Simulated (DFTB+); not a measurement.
**C5H10O (3-pentanone) at DFTB1**

What is the energy change on altering one bond length of C5H10O (3-pentanone) at DFTB1? 

The calculation is run with DFTB+ 25.1.

8 further runs of the same task are left out: 8 set aside as unsound or not needed.

## 1. The structure to begin with

C5H10O has 16 atoms, charge 0, and is taken as a singlet. As SMILES, `CCC(=O)CC`. The coordinates come from a GFN2-xTB relaxation. This is one conformer, not always the lowest.

Bond lengths: C1–C2 1.523 Å, C2–C3 1.518 Å, C3–O4 1.203 Å, C3–C5 1.518 Å, C5–C6 1.523 Å, C1–H7 1.087 Å, C1–H8 1.087 Å, C1–H9 1.087 Å, C2–H10 1.093 Å, C2–H11 1.093 Å, C5–H12 1.093 Å, C5–H13 1.093 Å, C6–H14 1.087 Å, C6–H15 1.087 Å, C6–H16 1.087 Å. Some angles: C1–C2–C3 112.3°, C2–C3–O4 122.9°, C2–C3–C5 114.1°, O4–C3–C5 122.9°, C3–C5–C6 112.3°, C1–C2–H10 110.4°, C1–C2–H11 110.4°, C3–C2–H10 108.2°, C3–C2–H11 108.2°, C2–C1–H7 110.2°.

## 2. Energy and forces at DFTB1

Input file mol.gen:

```
16 C
C O H
   1  1     -2.238980     -1.107090     -0.494390
   2  1     -0.798440     -0.752890     -0.838290
   3  1     -0.136840      0.079160      0.244730
   4  2     -0.702870      0.408000      1.254140
   5  1      1.300580      0.461070     -0.056980
   6  1      1.922870      1.291020      1.057730
   7  3     -2.274550     -1.672820      0.432950
   8  3     -2.824570     -0.201790     -0.357690
   9  3     -2.686800     -1.700540     -1.287400
  10  3     -0.207010     -1.660710     -0.980150
  11  3     -0.757400     -0.190610     -1.774340
  12  3      1.316180      1.015150     -0.998650
  13  3      1.872250     -0.457080     -0.212950
  14  3      1.354930      2.205920      1.205320
  15  3      2.950630      1.549030      0.814870
  16  3      1.910020      0.734190      1.991100
```

Input file dftb_in.hsd:

```
Geometry = GenFormat {
  <<< "mol.gen"
}
Hamiltonian = DFTB {
  SCC = No
  SlaterKosterFiles = Type2FileNames {
    Prefix = "slakos/"
    Separator = ""
    Suffix = ".spl"
    LowerCaseTypeName = Yes
  }
  MaxAngularMomentum {
    C = "p"
    O = "p"
    H = "s"
  }
  Charge = 0
  Filling = Fermi {
    Temperature [K] = 300
  }
}
Analysis {
  PrintForces = Yes
}
Options {
  WriteResultsTag = Yes
}
InputVersion = 25.1
```

On the command line:

```sh
$ dftb+ > dftb.out
```

What it wrote:

```text
|  DFTB+ development version (commit: a23bfb2)

Reading input file 'dftb_in.hsd'
Parser version: 14

--------------------------------------------------------------------------------
Reading SK-files:
./slakos/cc.spl
./slakos/co.spl
./slakos/ch.spl
./slakos/oo.spl
./slakos/oh.spl
./slakos/hh.spl
Done.

Processed input in HSD format written to 'dftb_pin.hsd'

Starting initialization...
--------------------------------------------------------------------------------
OpenMP threads:              1
Chosen random seed:          1697599072
Current stacksize:           unlimited
Mode:                        Static calculation
Self consistent charges:     No
Spin polarisation:           No
Nr. of up electrons:            18.000000
Nr. of down electrons:          18.000000
Periodic boundaries:         No
Electronic solver:           Relatively robust
Electronic temperature:              0.950045E-03 H      0.258520E-01 eV
Included shells:             C:  s, p
                             O:  s, p
                             H:  s
Extra options:
                             Mulliken analysis
                             Force calculation
Force type                   original

--------------------------------------------------------------------------------

***  Geometry step: 0

Total Energy:                      -15.7214013005 H         -427.8011 eV
Extrapolated to 0K:                -15.7214013005 H         -427.8011 eV
Total Mermin free energy:          -15.7214013005 H         -427.8011 eV
Force related energy:              -15.7214013005 H         -427.8011 eV

--------------------------------------------------------------------------------
--------------------------------------------------------------------------------
--------------------------------------------------------------------------------
Missing                                +       0.00 (100.0%)       0.00 (100.0%)
Total                                  =       0.00 (100.0%)       0.00 (100.0%)
--------------------------------------------------------------------------------
```

detailed.out:

```text
Fermi distribution function

 Total charge:    -0.00000000

 Atomic gross charges (e)
 Atom           Charge
    1      -0.25440516
    2      -0.17295014
    3       0.63496115
    4      -0.69653607
    5      -0.17290479
    6      -0.25433583
    7       0.08399493
    8       0.08395958
    9       0.08538671
   10       0.10244549
   11       0.10234056
   12       0.10246539
   13       0.10230373
   14       0.08395800
   15       0.08536226
   16       0.08395419

Nr. of electrons (up):     36.00000000
Atom populations (up)
 Atom       Population
    1       4.25440516
    2       4.17295014
    3       3.36503885
    4       6.69653607
    5       4.17290479
    6       4.25433583
    7       0.91600507
    8       0.91604042
    9       0.91461329
   10       0.89755451
   11       0.89765944
   12       0.89753461
   13       0.89769627
   14       0.91604200
   15       0.91463774
   16       0.91604581

[... 52 lines left out ...]
    8   1   0   0       0.91604042  s
    9   1   0   0       0.91461329  s
   10   1   0   0       0.89755451  s
   11   1   0   0       0.89765944  s
   12   1   0   0       0.89753461  s
   13   1   0   0       0.89769627  s
   14   1   0   0       0.91604200  s
   15   1   0   0       0.91463774  s
   16   1   0   0       0.91604581  s

Fermi level:                        -0.1602661296 H           -4.3611 eV
Band energy:                       -16.0380373550 H         -436.4172 eV
TS:                                  0.0000000000 H            0.0000 eV
Band free energy (E-TS):           -16.0380373550 H         -436.4172 eV
Extrapolated E(0K):                -16.0380373550 H         -436.4172 eV
Output electrons (q):     36.0000000000

Energy H0:                         -16.0380373550 H         -436.4172 eV
Total Electronic energy:           -16.0380373550 H         -436.4172 eV
Repulsive energy:                    0.3166360545 H            8.6161 eV
Total energy:                      -15.7214013005 H         -427.8011 eV
Extrapolated to 0:                 -15.7214013005 H         -427.8011 eV
Total Mermin free energy:          -15.7214013005 H         -427.8011 eV
Force related energy:              -15.7214013005 H         -427.8011 eV

Non-constrained calculation

Non-SCC calculation

Total Forces
    1      0.015640261235      0.004291097734     -0.002990165824
    2     -0.013994233882      0.004776873108      0.018791347974
    3      0.044712450767     -0.025896525048     -0.079881204082
[... 12 lines of this table left out ...]
   16      0.001175256504     -0.002481606574      0.005640036889

Maximal derivative component:        0.798812E-01 au

Dipole moment:    0.93069170   -0.54065118   -1.65985250 au
Dipole moment:    2.36558254   -1.37419834   -4.21892458 Debye
```

Wall time 0.06 s (1 thread of Intel Xeon Platinum 8488C (Sapphire Rapids), shared host).

## 3. The distorted shape

Input file input.xyz:

```xyz
16

C     -2.959268    -1.284195    -0.322436
C     -0.798440    -0.752890    -0.838290
C     -0.136840     0.079160     0.244730
O     -0.702870     0.408000     1.254140
C      1.300580     0.461070    -0.056980
C      1.922870     1.291020     1.057730
H     -2.994838    -1.849925     0.604904
H     -3.544858    -0.378895    -0.185736
H     -3.407088    -1.877645    -1.115446
H     -0.207010    -1.660710    -0.980150
H     -0.757400    -0.190610    -1.774340
H      1.316180     1.015150    -0.998650
H      1.872250    -0.457080    -0.212950
H      1.354930     2.205920     1.205320
H      2.950630     1.549030     0.814870
H      1.910020     0.734190     1.991100
```

Input file dftb_in.hsd:

```
# DFTB1 energy and gradient
Geometry = xyzFormat {
  <<< "input.xyz"
}

Hamiltonian = DFTB {
  SCC = No
  SlaterKosterFiles = Type2FileNames {
    Prefix = "slakos/"
    Separator = ""
    Suffix = ".spl"
    LowerCaseTypeName = Yes
  }
  MaxAngularMomentum = {
    C = "p"
    O = "p"
    H = "s"
  }
  Charge = 0
  Filling = Fermi {
    Temperature [K] = 300
  }
}

Analysis = {
  PrintForces = Yes
}

Options = {
  WriteResultsTag = Yes
}

ParserOptions = {
  ParserVersion = 14
}
```

On the command line:

```sh
$ dftb+ > output.log
```

What it wrote:

```text
|  DFTB+ development version (commit: a23bfb2)

Reading input file 'dftb_in.hsd'
Parser version: 14

--------------------------------------------------------------------------------
Reading SK-files:
./slakos/cc.spl
./slakos/co.spl
./slakos/ch.spl
./slakos/oo.spl
./slakos/oh.spl
./slakos/hh.spl
Done.

Processed input in HSD format written to 'dftb_pin.hsd'

Starting initialization...
--------------------------------------------------------------------------------
OpenMP threads:              1
Chosen random seed:          1697599147
Current stacksize:           unlimited
Mode:                        Static calculation
Self consistent charges:     No
Spin polarisation:           No
Nr. of up electrons:            18.000000
Nr. of down electrons:          18.000000
Periodic boundaries:         No
Electronic solver:           Relatively robust
Electronic temperature:              0.950045E-03 H      0.258520E-01 eV
Included shells:             C:  s, p
                             O:  s, p
                             H:  s
Extra options:
                             Mulliken analysis
                             Force calculation
Force type                   original

--------------------------------------------------------------------------------

***  Geometry step: 0

Total Energy:                      -15.6167808964 H         -424.9542 eV
Extrapolated to 0K:                -15.6167808964 H         -424.9542 eV
Total Mermin free energy:          -15.6167808964 H         -424.9542 eV
Force related energy:              -15.6167808964 H         -424.9542 eV

--------------------------------------------------------------------------------
--------------------------------------------------------------------------------
--------------------------------------------------------------------------------
Missing                                +       0.00 (100.0%)       0.00 (100.0%)
Total                                  =       0.00 (100.0%)       0.00 (100.0%)
--------------------------------------------------------------------------------
```

detailed.out:

```text
Fermi distribution function

 Total charge:    -0.00000000

 Atomic gross charges (e)
 Atom           Charge
    1      -0.37377132
    2      -0.23405379
    3       0.65999848
    4      -0.69444117
    5      -0.14968614
    6      -0.24967443
    7       0.10748664
    8       0.10745900
    9       0.10910583
   10       0.12897180
   11       0.12890789
   12       0.10243811
   13       0.10227088
   14       0.08399221
   15       0.08700547
   16       0.08399055

Nr. of electrons (up):     36.00000000
Atom populations (up)
 Atom       Population
    1       4.37377132
    2       4.23405379
    3       3.34000152
    4       6.69444117
    5       4.14968614
    6       4.24967443
    7       0.89251336
    8       0.89254100
    9       0.89089417
   10       0.87102820
   11       0.87109211
   12       0.89756189
   13       0.89772912
   14       0.91600779
   15       0.91299453
   16       0.91600945

[... 52 lines left out ...]
    8   1   0   0       0.89254100  s
    9   1   0   0       0.89089417  s
   10   1   0   0       0.87102820  s
   11   1   0   0       0.87109211  s
   12   1   0   0       0.89756189  s
   13   1   0   0       0.89772912  s
   14   1   0   0       0.91600779  s
   15   1   0   0       0.91299453  s
   16   1   0   0       0.91600945  s

Fermi level:                        -0.1935164746 H           -5.2659 eV
Band energy:                       -15.9037745464 H         -432.7637 eV
TS:                                  0.0000000000 H            0.0000 eV
Band free energy (E-TS):           -15.9037745464 H         -432.7637 eV
Extrapolated E(0K):                -15.9037745464 H         -432.7637 eV
Output electrons (q):     36.0000000000

Energy H0:                         -15.9037745464 H         -432.7637 eV
Total Electronic energy:           -15.9037745464 H         -432.7637 eV
Repulsive energy:                    0.2869936500 H            7.8095 eV
Total energy:                      -15.6167808964 H         -424.9542 eV
Extrapolated to 0:                 -15.6167808964 H         -424.9542 eV
Total Mermin free energy:          -15.6167808964 H         -424.9542 eV
Force related energy:              -15.6167808964 H         -424.9542 eV

Non-constrained calculation

Non-SCC calculation

Total Forces
    1      0.070938643119      0.018145537360     -0.015637398604
    2     -0.058836171653     -0.002989084033      0.035434371456
    3      0.024758229263     -0.030439337544     -0.074406920305
[... 12 lines of this table left out ...]
   16      0.001222110518     -0.002446338852      0.005665379135

Maximal derivative component:        0.744069E-01 au

Dipole moment:    1.27431444   -0.39766920   -1.63410395 au
Dipole moment:    3.23898450   -1.01077437   -4.15347827 Debye
```

It took 0.06 s on 1 thread of Intel Xeon Platinum 8488C (Sapphire Rapids), shared host.

## 4. Summary of results

At DFTB1:

| quantity | value |
| --- | --- |
| first shape: total energy | -15.72140 Eh |
| first shape: dipole moment | 5.03 D |
| first shape: HOMO energy | -6.95 eV |
| first shape: LUMO energy | -1.78 eV |
| first shape: HOMO–LUMO gap | 5.17 eV |
| first shape: largest force on an atom | 4.892 eV/Å |
| distorted shape: total energy | -15.61678 Eh |
| distorted shape: dipole moment | 5.36 D |
| distorted shape: HOMO energy | -6.95 eV |
| distorted shape: LUMO energy | -3.58 eV |
| distorted shape: HOMO–LUMO gap | 3.37 eV |
| distorted shape: largest force on an atom | 4.326 eV/Å |
| energy change with the C1–C2 bond stretched from 1.523 to 2.284 Å | 2.847 eV |

What this shows: With the C1–C2 bond stretched from 1.523 to 2.284 Å the energy rises by 2.85 eV (275 kJ/mol). The first shape isn't relaxed at this level, so the change isn't measured from a minimum. The largest force (first shape) is 4.89 eV/Å: the shape isn't a stationary point for this species at this level. The dipole (first shape) comes from point charges on the atoms alone, without atomic dipoles, so it is partial. The dipole (distorted shape) comes from point charges on the atoms alone, without atomic dipoles, so it is partial. Mulliken charges (distorted shape) run from -0.69 on O4 to +0.66 on C3.
